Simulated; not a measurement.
C₃H₅FO, SMILES `C=C(F)OC`. The species carries charge 0 and has multiplicity 1. The structure was optimised at the PBE0-D4/def2-TZVP level. It is one conformer, not always the lowest.

```xyz
10

C    -0.784   -0.431    1.682
C    -0.381    0.233    0.613
F    -1.160    1.152    0.029
O     0.812    0.123    0.039
C     0.830    0.088   -1.384
H    -0.143   -1.185    2.111
H    -1.734   -0.198    2.137
H     1.869   -0.071   -1.664
H     0.474    1.028   -1.808
H     0.219   -0.740   -1.755
```

Question: What is the dipole moment at r2SCAN/def2-TZVPP? (Estimate.)

Answer: The calculation gave: 1.48 D, with components (0.52, -0.57, -1.26) D in this frame, pointing from negative to positive charge.

Question: And with PBE, B3LYP, ωB97M-V? (An estimate is asked.)

Answer: the program gave: PBE 1.44 D, B3LYP 1.44 D, ωB97M-V 1.45 D.

Question: Give the Mulliken charges with r2SCAN, PBE, B3LYP in def2-TZVPP. (An estimate is asked.)

Answer: Computed: 
```tsv
atom	r2SCAN	PBE	B3LYP
C1	-0.29	-0.28	-0.30
C2	0.35	0.27	0.34
F3	-0.20	-0.16	-0.21
O4	-0.28	-0.21	-0.28
C5	0.00	-0.15	-0.13
H6	0.10	0.10	0.11
H7	0.10	0.10	0.11
H8	0.07	0.12	0.12
H9	0.08	0.12	0.12
H10	0.07	0.10	0.10
```

B3LYP here is the variant with VWN-RPA as its local correlation; programs differ in this.

Wall times of runs on this molecule (10 atoms): PBE0-D4/def2-TZVPP single point, 1.9 s; B97M-V/def2-TZVPP single point, 4.7 s; wB97M-V/def2-TZVPP single point, 6.5 s; PBE0-D4/def2-TZVP relaxation, 55 s; PBE0-D4/def2-TZVP vibrational analysis, 99 s. They ran on 4 threads of Intel Xeon Platinum 8259CL. The hosts were shared, and the program was a development build.
